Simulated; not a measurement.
C$_{2}$H$_{3}$O$_{2}$, charge -1, singlet, at the geometry of the source list (a gas-phase anion, which may not be bound at this level). Base run: CCSD(T)/6-311G** in the program.

Here is a job for the program.
Input:
```yaml
crystal:
  periodic: [false, false, false]
  atoms:
    - {symbol: C, position_ang: [-1.05528800, -0.06733800, 0.00000000]}
    - {symbol: O, position_ang: [-0.83509800, -1.26168100, 0.00000000]}
    - {symbol: O, position_ang: [-0.12407900, 0.90336900, 0.00000000]}
    - {symbol: H, position_ang: [-2.05243900, 0.39112600, 0.00000000]}
    - {symbol: C, position_ang: [1.23282000, 0.41381500, 0.00000000]}
    - {symbol: H, position_ang: [1.41704200, -0.18964400, 0.88939700]}
    - {symbol: H, position_ang: [1.41704200, -0.18964400, -0.88939700]}
basis:
  gaussian:
    orbitals: 6-311G__.json
total_charge: -1
magnetization: {spin_polarized: false}
correlation: {method: ccsd_t}
```
The basis file holds 6-311G** in the JSON format of the Basis Set Exchange.

Each row names what was changed in the base input (with any setting that the change needs).

```csv
change,ΔE vs base (kcal/mol),MP2 correlation (Eh),CC correlation without the perturbative part (Eh),basis functions
base,0.000,-0.68745,-0.70507,90
electrons = all,-48.42,-0.76233,-0.78173,90
diis_vectors = 4,0.000,-0.68745,-0.70507,90
lower_state_search = off,0.000,-0.68745,-0.70507,90
method = bccd,18.47,-0.68745,-0.70270,90
"fitting = cc-pVTZ-JKFIT (mean field), cc-pVTZ-RIFIT (correlation)",0.079,-0.68739,-0.70504,90
method = rpa,-15.60,-,-,90
electrons = outside_noble_gas,0.000,-0.68745,-0.70507,90
method = ccsd,16.98,-0.68745,-0.70507,90
diis_vectors = 2,0.000,-0.68745,-0.70507,90
```

A gas-phase anion may not be bound at this level; its values then depend on the basis.
